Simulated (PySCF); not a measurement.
Gas-phase reaction: CH₂NH + 5 C₄H₆ (cyclic) = (CH₃)₃N + 6 C₃H₄ (allene)

Energies from PySCF (xtb for GFN2), thermal terms from the rigid-rotor harmonic-oscillator model, ideal gas at 1 bar. † marks an energy on the PBE0/def2-TZVP geometry and frequencies; other levels use their own. CCSD(T) freezes the core. All species are closed-shell singlets. CH₂NH: computed as isolated molecules; such fragments, hydroxides, amides, oligomers or adducts are transient or little studied in the gas. CCSD(T) isn't extrapolated to the basis-set limit. The harmonic model lacks anharmonicity and excited electronic states, which grow with temperature; levels with a mode under 35 cm⁻¹ are left out. Internal rotation in (CH₃)₃N is treated as a harmonic vibration of one conformer, which makes the entropy rough.

ΔH° and ΔS° at 298 K: BLYP/def2-TZVP† 3 kJ, 207 J/K; CCSD(T)/def2-SVP† 250 kJ, 207 J/K; GFN2-xTB 351 kJ, 223 J/K.

With the heat capacities included, give log10 K (1 bar) at 500, 800, 1600, 1800, 2000 K from BLYP/def2-TZVP†, CCSD(T)/def2-SVP†, GFN2-xTB.


```csv
T (K),BLYP/def2-TZVP†,CCSD(T)/def2-SVP†,GFN2-xTB
500,10.8,-15.0,-24.5
800,11.6,-4.6,-10.1
1600,12.2,4.1,1.9
1800,12.2,5.1,3.2
2000,12.3,5.8,4.3
```
